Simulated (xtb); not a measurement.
**C3H4O2 (SMILES O=C1CCO1) at GFN2-xTB**

We compute a geometry optimisation of C3H4O2. 

The results are computed with xtb 6.7.1 later snapshot.

4 further runs of the same task are left out: 4 set aside as unsound or not needed.

## Step 1: The molecule

The species is C3H4O2 (9 atoms), meant as a singlet with charge 0. SMILES: `O=C1CCO1`. All atoms were displaced at random from a relaxed shape. The run starts from this shape.

Bond lengths: O1–C2 1.157 Å, C2–C3 1.534 Å, C3–C4 1.494 Å, C2–O5 1.385 Å, C4–O5 1.429 Å, C3–H6 1.111 Å, C3–H7 1.093 Å, C4–H8 1.260 Å, C4–H9 1.030 Å. Some angles: O1–C2–C3 142.0°, O1–C2–O5 129.6°, C3–C2–O5 88.3°, C2–C3–C4 87.3°, C3–C4–O5 88.3°, C2–O5–C4 96.0°, C2–C3–H6 110.7°, C2–C3–H7 111.9°, C4–C3–H6 119.6°, C4–C3–H7 120.0°.

## Step 2: A geometry optimisation at GFN2-xTB

input.xyz

```xyz
9
start
O     -0.23280000     0.49946000    -2.27953000
C     -0.22585000     0.23059000    -1.15473000
C      0.72427000     0.00089000     0.02793000
C     -0.49005000    -0.15060000     0.88423000
O     -1.28730000     0.03222000    -0.28697000
H      1.37767000    -0.87819000    -0.15895000
H      1.39697000     0.84823000     0.17977000
H     -0.66443000    -1.32069000     1.31913000
H     -0.67069000     0.56668000     1.60150000
```

Started as:

```sh
$ xtb input.xyz --opt lax > xtb.out
```

Log:

```text
* xtb version 6.7.1
[...]
          :  # basis functions                  24          :
[...]
          :  # electrons                        28          :
[...]
          :  Hamiltonian                  GFN2-xTB          :
[...]
          :  net charge                          0          :
          :  unpaired electrons                  0          :
[...]
   *** convergence criteria satisfied after 11 iterations ***
[...]
   *** GEOMETRY OPTIMIZATION CONVERGED AFTER 7 ITERATIONS ***
[...]
   *** convergence criteria satisfied after 3 iterations ***
[...]
         ::                     SUMMARY                     ::
         :::::::::::::::::::::::::::::::::::::::::::::::::::::
         :: total energy             -16.574882977589 Eh    ::
         :: gradient norm              0.000812749190 Eh/a0 ::
         :: HOMO-LUMO gap              5.063235109305 eV    ::
         ::.................................................::
         :: SCC energy               -16.731614566155 Eh    ::
         :: -> isotropic ES            0.042025175046 Eh    ::
         :: -> anisotropic ES          0.001384865739 Eh    ::
         :: -> anisotropic XC          0.001067653722 Eh    ::
         :: -> dispersion             -0.003990460188 Eh    ::
         :: repulsion energy           0.156731588566 Eh    ::
         :: add. restraining           0.000000000000 Eh    ::
         :: total charge              -0.000000000000 e     ::
         :::::::::::::::::::::::::::::::::::::::::::::::::::::
[...]
        14        2.0000           -0.4298216             -11.6960 (HOMO)
        15                         -0.2437511              -6.6328 (LUMO)
[...]
     #   Z          covCN         q      C6AA      α(0)
     1   8          0.856    -0.348    20.667     6.095
     2   6          3.130     0.371    20.579     7.427
     3   6          3.851    -0.111    22.572     6.757
     4   6          4.115     0.070    19.328     6.244
     5   8          1.752    -0.269    18.441     5.798
     6   1          0.925     0.079     1.992     2.207
     7   1          0.925     0.079     1.993     2.208
     8   1          0.925     0.064     2.149     2.292
     9   1          0.925     0.064     2.150     2.293
[...]
     #   Z sym  total        # sym  WBO       # sym  WBO       # sym  WBO
 ---------------------------------------------------------------------------
     1   8      2.125 --     2      1.820     5      0.180
     2   6      3.920 --     1      1.820     5      1.099     3      0.959
     3   6      3.988 --     4      1.003     7      0.962     6      0.961
                             2      0.959
     4   6      3.927 --     3      1.003     8      0.974     9      0.974
                             5      0.953
     5   8      2.278 --     2      1.099     4      0.953     1      0.180
     6   1      0.994 --     3      0.961
     7   1      0.994 --     3      0.962
     8   1      0.996 --     4      0.974
     9   1      0.996 --     4      0.974
 ---------------------------------------------------------------------------
[...]
molecular dipole:
                 x           y           z       tot (Debye)
 q only:        0.673      -0.283       1.338
   full:        0.701      -0.333       1.572       4.456
molecular quadrupole (traceless):
[...]
          | TOTAL ENERGY              -16.574882977589 Eh   |
          | GRADIENT NORM               0.000812749190 Eh/α |
          | HOMO-LUMO GAP               5.063235109305 eV   |
           -------------------------------------------------
[...]
```

Standard error:

```text
normal termination of xtb
```

It also wrote xtbopt.xyz:

```text
9
 energy: -16.574882977589 gnorm: 0.000812749190 xtb: 6.7.1
O           -0.23254017099759        0.47311930913116       -2.26772150474561
C           -0.25776930893733        0.22119280928598       -1.10876413466835
C            0.76518146031454       -0.00917598434934       -0.00918771122969
C           -0.48641888343953       -0.20286232367021        0.85481571940039
O           -1.32471618007000        0.03425316608790       -0.29131940042244
H            1.39168272268422       -0.88564056499887       -0.15038215074139
H            1.38289853314564        0.85301521800139        0.22511848152020
H           -0.65074252892800       -1.20375601435484        1.25430926672983
H           -0.65978564377195        0.54844438486684        1.62551143415706
```

Wall time 0.038 s (1 thread of Arm Neoverse V2, shared host).

Step by step:

```
step  energy from the first frame kept (eV)
   0                                 0.0000
   1                                -0.5089
   2                                -0.5570
   3                                -0.5728
   4                                -0.5745
   5                                -0.5751
   6                                -0.5751
```

After the run. Bond lengths: O1–C2 1.186 Å, C2–C3 1.519 Å, C3–C4 1.533 Å, C2–O5 1.357 Å, C4–O5 1.440 Å, C3–H6 1.087 Å, C3–H7 1.086 Å, C4–H8 1.090 Å, C4–H9 1.090 Å. Some angles: O1–C2–C3 136.5°, O1–C2–O5 129.4°, C3–C2–O5 94.2°, C2–C3–C4 83.0°, C3–C4–O5 90.3°, C2–O5–C4 92.5°, C2–C3–H6 114.6°, C2–C3–H7 114.7°, C4–C3–H6 116.2°, C4–C3–H7 116.3°.

## Step 3: Results

At GFN2-xTB:

| quantity | value |
| --- | --- |
| total energy at the end | -16.57488 Eh |
| dipole moment | 4.46 D |
| HOMO energy | -11.70 eV |
| LUMO energy | -6.63 eV |
| HOMO–LUMO gap | 5.06 eV |
| dispersion energy | -10.48 kJ/mol |
| mean polarisability (D4 model) | 41.3 bohr³ |

What this shows: At the final geometry: Bond lengths: O1–C2 1.186 Å, C2–C3 1.519 Å, C3–C4 1.533 Å, C2–O5 1.357 Å, C4–O5 1.440 Å, C3–H6 1.087 Å, C3–H7 1.086 Å, C4–H8 1.090 Å, C4–H9 1.090 Å. Some angles: O1–C2–C3 136.5°, O1–C2–O5 129.4°, C3–C2–O5 94.2°, C2–C3–C4 83.0°, C3–C4–O5 90.3°, C2–O5–C4 92.5°, C2–C3–H6 114.6°, C2–C3–H7 114.7°, C4–C3–H6 116.2°, C4–C3–H7 116.3°. The optimisation took 7 steps and changed the energy by -0.575 eV. Mulliken charges run from -0.35 on O1 to +0.37 on C2.
